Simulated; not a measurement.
We consider rock-salt VC, described by PBEsol (plane waves, PAW).

Settings: plane-wave cutoff 500 eV, 12×16×1 k mesh (along the axes of the cell as run), Fermi–Dirac smearing 0.05 eV, scalar-relativistic PAW data made under PBE.

**Question.** What does this level give for the surface energy of the (110) face and work function of the (110) face?

**Answer.** 
surface energy of the (110) face: 3.43 J/m²
work function of the (110) face: 4.48 eV

The slab of 24 atoms is relaxed and unreconstructed.

Computed values are for the static lattice.
